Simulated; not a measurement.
Input for the program: R-B3LYP/def2-TZVPPD on C2H4 (SMILES C=C) with ghost functions, monomers drawn apart or pushed together. Files ending in .json are basis or fitting sets from the Basis Set Exchange.

Input:
```yaml
crystal:
  periodic: [false, false, false]
  atoms:
    - {symbol: C, position_ang: [0.37314402, 0.25876232, 0.06213617]}
    - {symbol: C, position_ang: [-0.34393599, -0.83910783, 0.24960452]}
    - {symbol: H, position_ang: [-0.07468209, 1.17791070, -0.29574088]}
    - {symbol: H, position_ang: [1.43727313, 0.28469253, 0.26315393]}
    - {symbol: H, position_ang: [0.10391927, -1.75658241, 0.61181444]}
    - {symbol: H, position_ang: [-1.40888836, -0.86497179, 0.05307955]}
basis:
  gaussian:
    orbitals: def2-TZVPPD.json
    ghost_atoms:
      - {symbol: Ge, position_ang: [-0.01465327, 0.28252685, 3.43544507]}
      - {symbol: H, position_ang: [-0.01801906, 1.63280781, 2.70626572]}
      - {symbol: H, position_ang: [1.23313599, -0.51843877, 3.03773908]}
      - {symbol: H, position_ang: [-1.27699701, -0.50884986, 3.06756513]}
      - {symbol: H, position_ang: [0.00717781, 0.52580563, 4.95496706]}
hamiltonian:
  xc: {name: B3LYP}
scf: {lower_state_search: off}
```

The head of its log:

```
WARN dft: RAYON_NUM_THREADS=1 ignored (pool sized by the plan → 1); use --threads N
Functional definition: B3LYP
these checks for a lower state are left out or cut short: stability, starts, cluster_reference, orbital_swaps, neighbouring_geometries, increment
integrals: 0.18 GiB planned
1160 factors; their error is unknown
mean field: 1.50 GiB planned
mean field evaluation 1: about -2133.5679 eV, gradient 5.0e1 eV
mean field evaluation 2: about -2130.5197 eV, gradient 5.8e1 eV
```

### Question
Give the final energy of this run.

### Answer
-78.6256 hartree.
